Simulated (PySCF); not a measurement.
Lewis adducts of Zr(F)4. All species are isolated molecules in the gas phase. One relaxed conformer stands for each flexible species; it need not be the lowest. Strings in code marks are SMILES.

A: adduct with H2O ([Zr(F)4(H2O)])
B: free base CH3OH (`CO`)
C: free base CH3CN
D: free base H2O (`O`)
E: free base pyridine (`c1ccncc1`)
F: free base NH3

Question: Rank these by HOMO (lowest first), as TPSSh-D3(BJ)/def2-TZVP // BP86-D3(BJ)/def2-SVP (PySCF) gives it.

Answer: A (-9.97 eV), C (-8.59 eV), D (-7.84 eV), B (-7.00 eV), F (-6.91 eV), E (-6.62 eV)
